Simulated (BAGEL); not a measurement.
**B3LYP/6-31G(d) (density fitting with cc-pvqz-jkfit, spherical functions) run of C4H8Cl2 (1,3-dichlorobutane)**

Aim: the energy change on altering one bond length of C4H8Cl2 (1,3-dichlorobutane) at B3LYP/6-31G* (density fitting with cc-pvqz-jkfit, spherical functions), from 2 runs. 

Program for the calculation: BAGEL 1.2.2.

1 further run of the same task is left out (set aside as unsound or not needed). Runs told in other sessions of the task aren't counted.

## 1. The molecule

C4H8Cl2: 14 atoms, total charge 0, spin state singlet. As SMILES, `CC(Cl)CCCl`. Geometry: relaxed at PBE0-D4/def2-TZVP. This is one conformer, not always the lowest.

Bond lengths: C1–C2 1.510 Å, C2–Cl3 1.804 Å, C2–C4 1.516 Å, C4–C5 1.511 Å, C5–Cl6 1.783 Å, C1–H7 1.090 Å, C1–H8 1.092 Å, C1–H9 1.094 Å, C2–H10 1.092 Å, C4–H11 1.095 Å, C4–H12 1.093 Å, C5–H13 1.088 Å, C5–H14 1.091 Å. Some angles: C1–C2–Cl3 109.1°, C1–C2–C4 112.6°, Cl3–C2–C4 110.0°, C2–C4–C5 113.4°, C4–C5–Cl6 110.8°, C1–C2–H10 110.3°, Cl3–C2–H10 104.3°, C4–C2–H10 110.1°, C2–C1–H7 111.0°, C2–C1–H8 110.7°.

## 2. The energy at B3LYP/6-31G(d) (density fitting with cc-pvqz-jkfit, spherical functions)

Input file dft.json:

```json
{ "bagel": [

{
  "title": "molecule",
  "basis": "6-31gs.json",
  "df_basis": "cc-pvqz-jkfit",
  "angstrom": true,
  "geometry": [
    { "atom": "C", "xyz": [   -1.529330,   -1.176860,    0.422130 ] },
    { "atom": "C", "xyz": [   -0.137120,   -0.785670,   -0.013280 ] },
    { "atom": "Cl", "xyz": [    1.066730,   -1.602670,    1.052790 ] },
    { "atom": "C", "xyz": [    0.080710,    0.714560,    0.011370 ] },
    { "atom": "C", "xyz": [    1.434540,    1.132060,   -0.512970 ] },
    { "atom": "Cl", "xyz": [    1.584970,    2.908190,   -0.536870 ] },
    { "atom": "H", "xyz": [   -1.655030,   -2.259560,    0.404890 ] },
    { "atom": "H", "xyz": [   -1.730270,   -0.821420,    1.434630 ] },
    { "atom": "H", "xyz": [   -2.264510,   -0.730790,   -0.253530 ] },
    { "atom": "H", "xyz": [    0.072710,   -1.179830,   -1.010180 ] },
    { "atom": "H", "xyz": [   -0.699670,    1.173080,   -0.605180 ] },
    { "atom": "H", "xyz": [   -0.054160,    1.086840,    1.030550 ] },
    { "atom": "H", "xyz": [    2.240040,    0.752320,    0.112230 ] },
    { "atom": "H", "xyz": [    1.590410,    0.789740,   -1.536590 ] }
  ]
},
{ "title": "ks", "xc_func": "b3lyp" },
{ "title": "print", "file": "orbitals.molden", "orbitals": true }

]}
```

The basis set 6-31G* is read from a file made from the Basis Set Exchange's data (not shown).

Started as:

```sh
$ BAGEL_NUM_THREADS=1 BAGEL dft.json > dft.out
```

The log of the run:

```text
* using 1 threads per process

  ===============================================================
  ===============================================================

  *** Geometry ***

  { "atom" : "C", "xyz" : [     -2.890015,     -2.223943,      0.797710 ] },
  { "atom" : "C", "xyz" : [     -0.259119,     -1.484701,     -0.025096 ] },
  { "atom" : "Cl", "xyz" : [      2.015828,     -3.028607,      1.989485 ] },
  { "atom" : "C", "xyz" : [      0.152520,      1.350323,      0.021486 ] },
  { "atom" : "C", "xyz" : [      2.710888,      2.139283,     -0.969373 ] },
  { "atom" : "Cl", "xyz" : [      2.995159,      5.495683,     -1.014537 ] },
  { "atom" : "H", "xyz" : [     -3.127553,     -4.269950,      0.765131 ] },
  { "atom" : "H", "xyz" : [     -3.269736,     -1.552259,      2.711058 ] },
  { "atom" : "H", "xyz" : [     -4.279304,     -1.380993,     -0.479102 ] },
  { "atom" : "H", "xyz" : [      0.137402,     -2.229556,     -1.908964 ] },
  { "atom" : "H", "xyz" : [     -1.322185,      2.216800,     -1.143624 ] },
  { "atom" : "H", "xyz" : [     -0.102348,      2.053830,      1.947457 ] },
  { "atom" : "H", "xyz" : [      4.233062,      1.421679,      0.212084 ] },
  { "atom" : "H", "xyz" : [      3.005439,      1.492392,     -2.903734 ] },

  Number of auxiliary basis functions:     1128

  Since a DF basis is specified, we compute 2- and 3-index integrals:
    o Being stored without compression. Storage requirement is 0.105 GB

  Number of basis functions:      108
  Number of electrons      :       66

    * METHOD: MOLECULE                             2.11

  *** Kohn-Sham DFT ***

    * Removing 31022 points whose weight is below 1.00e-10
    * Grid points: 177662

  === Nuclear Repulsion ===
   352.0191805828

       - DIIS with orbital gradients will be used.

  === KS iteration (b3lyp / 6-31gs.json) ===
      0      -1030.93202406          0.12611998           1.48
      1       -956.13561112          0.20785646           1.44
      2       -967.54502530          0.18200397           1.44
      3      -1003.06475095          0.18833099           1.47
      4      -1043.84367892          0.12944111           1.48
      5      -1051.18229127          0.10906875           1.49
      6      -1077.39366939          0.01274575           1.51
      7      -1077.37734746          0.01429941           1.49
      8      -1077.63379520          0.00225919           1.46
      9      -1077.63972740          0.00057762           1.48
     10      -1077.64025186          0.00019331           1.46
     11      -1077.64030164          0.00004193           1.44
     12      -1077.64030384          0.00000759           1.47
     13      -1077.64030388          0.00000426           1.48
     14      -1077.64030389          0.00000076           1.47
     15      -1077.64030389          0.00000034           1.48
     16      -1077.64030389          0.00000007           1.45
     17      -1077.64030389          0.00000002           1.45
     18      -1077.64030389          0.00000001           1.46
    * SCF iteration converged.

    * Permanent dipole moment:
           (    0.734482,     0.439357,     0.399580) a.u.

    * METHOD: KS                                  29.50

    * METHOD: PRINT                                0.03

  ===============================================================
```

It took 32 s on 1 thread of Arm Neoverse V1, shared host; peak memory 0.95 GiB.

## 3. The distorted shape at the same level

Input file calc.json:

```json
{ "bagel" : [

{
  "title" : "molecule",
  "basis" : "6-31gs.json",
  "df_basis" : "cc-pvqz-jkfit",
  "angstrom" : true,
  "geometry" : [
    { "atom" : "C", "xyz" : [      -1.288202,      -1.603387,      -0.792868 ] },
    { "atom" : "C", "xyz" : [       0.104008,      -1.212197,      -1.228278 ] },
    { "atom" : "Cl", "xyz" : [       1.307858,      -2.029197,      -0.162208 ] },
    { "atom" : "C", "xyz" : [       0.321838,       0.288033,      -1.203628 ] },
    { "atom" : "C", "xyz" : [       1.675668,       0.705533,      -1.727968 ] },
    { "atom" : "Cl", "xyz" : [       1.826098,       2.481663,      -1.751868 ] },
    { "atom" : "H", "xyz" : [      -1.413902,      -2.686087,      -0.810108 ] },
    { "atom" : "H", "xyz" : [      -1.730270,      -0.821420,       1.434630 ] },
    { "atom" : "H", "xyz" : [      -2.023382,      -1.157317,      -1.468528 ] },
    { "atom" : "H", "xyz" : [       0.313838,      -1.606357,      -2.225178 ] },
    { "atom" : "H", "xyz" : [      -0.458542,       0.746553,      -1.820178 ] },
    { "atom" : "H", "xyz" : [       0.186968,       0.660313,      -0.184448 ] },
    { "atom" : "H", "xyz" : [       2.481168,       0.325793,      -1.102768 ] },
    { "atom" : "H", "xyz" : [       1.831538,       0.363213,      -2.751588 ] }
  ]
},

{ "title" : "ks", "xc_func" : "b3lyp", "charge" : 0 },

{ "title" : "print", "file" : "orbitals.molden", "orbitals" : true }

]}
```

The basis set 6-31G* is read from a file made from the Basis Set Exchange's data (not shown).

Started as:

```sh
$ BAGEL_NUM_THREADS=1 BAGEL calc.json > calc.out
```

The log of the run:

```text
* using 1 threads per process

  ===============================================================
  ===============================================================

  *** Geometry ***

  { "atom" : "C", "xyz" : [     -2.434349,     -3.029962,     -1.498303 ] },
  { "atom" : "C", "xyz" : [      0.196547,     -2.290720,     -2.321109 ] },
  { "atom" : "Cl", "xyz" : [      2.471493,     -3.834627,     -0.306529 ] },
  { "atom" : "C", "xyz" : [      0.608186,      0.544303,     -2.274527 ] },
  { "atom" : "C", "xyz" : [      3.166554,      1.333264,     -3.265386 ] },
  { "atom" : "Cl", "xyz" : [      3.450825,      4.689663,     -3.310551 ] },
  { "atom" : "H", "xyz" : [     -2.671888,     -5.075969,     -1.530882 ] },
  { "atom" : "H", "xyz" : [     -3.269736,     -1.552259,      2.711058 ] },
  { "atom" : "H", "xyz" : [     -3.823638,     -2.187012,     -2.775116 ] },
  { "atom" : "H", "xyz" : [      0.593068,     -3.035575,     -4.204977 ] },
  { "atom" : "H", "xyz" : [     -0.866519,      1.410781,     -3.439638 ] },
  { "atom" : "H", "xyz" : [      0.353318,      1.247811,     -0.348556 ] },
  { "atom" : "H", "xyz" : [      4.688728,      0.615660,     -2.083929 ] },
  { "atom" : "H", "xyz" : [      3.461105,      0.686373,     -5.199748 ] },

  Number of auxiliary basis functions:     1128

  Since a DF basis is specified, we compute 2- and 3-index integrals:
    o Being stored without compression. Storage requirement is 0.105 GB

  Number of basis functions:      108
  Number of electrons      :       66

    * METHOD: MOLECULE                             2.09

  *** Kohn-Sham DFT ***

    * Removing 29841 points whose weight is below 1.00e-10
    * Grid points: 178843

  === Nuclear Repulsion ===
   348.4768675401

       - DIIS with orbital gradients will be used.

  === KS iteration (b3lyp / 6-31gs.json) ===
      0      -1031.72840417          0.12559244           1.43
      1       -966.04260298          0.19438306           1.46
      2       -974.89367454          0.17855208           1.48
      3      -1005.08301461          0.19165792           1.46
      4      -1034.56459688          0.12568806           1.48
      5      -1041.57472992          0.12001215           1.48
      6      -1077.13465484          0.01459476           1.46
      7      -1076.66043040          0.02337883           1.43
      8      -1077.44457862          0.00350624           1.47
      9      -1077.44960663          0.00300416           1.49
     10      -1077.46107302          0.00091453           1.49
     11      -1077.46211751          0.00016090           1.47
     12      -1077.46214518          0.00005682           1.48
     13      -1077.46214754          0.00003113           1.48
     14      -1077.46214860          0.00000541           1.44
     15      -1077.46214863          0.00000214           1.45
     16      -1077.46214864          0.00000055           1.47
     17      -1077.46214864          0.00000023           1.45
     18      -1077.46214864          0.00000009           1.45
     19      -1077.46214864          0.00000002           1.49
     20      -1077.46214864          0.00000001           1.47
    * SCF iteration converged.

    * Permanent dipole moment:
           (    0.499089,     0.571002,     0.898499) a.u.

    * METHOD: KS                                  32.41

    * METHOD: PRINT                                0.03

  ===============================================================
```

It took 35 s on 1 thread of Arm Neoverse V1, shared host; peak memory 0.95 GiB.

## 4. Outcome

Level: B3LYP/6-31G* (density fitting with cc-pvqz-jkfit, spherical functions).

```
                                                         quantity           value
                                        first shape: total energy  -1077.64030 Eh
                                       first shape: dipole moment          2.40 D
                                         first shape: HOMO energy        -7.90 eV
                                         first shape: LUMO energy         0.67 eV
                                       first shape: HOMO–LUMO gap         8.57 eV
                                    distorted shape: total energy  -1077.46215 Eh
                                   distorted shape: dipole moment          2.99 D
                                     distorted shape: HOMO energy        -7.18 eV
                                     distorted shape: LUMO energy        -3.37 eV
                                   distorted shape: HOMO–LUMO gap         3.81 eV
energy change with the C1–H8 bond stretched from 1.092 to 2.402 Å        4.848 eV
```

In words: One bond (distorted shape) is far stretched, which a spin-restricted single reference describes badly; a broken-symmetry solution may lie lower. With the C1–H8 bond stretched from 1.092 to 2.402 Å the energy rises by 4.85 eV (468 kJ/mol). The first shape isn't relaxed at this level, so the change isn't measured from a minimum. A restricted reference can't describe the breaking bond well at this length.
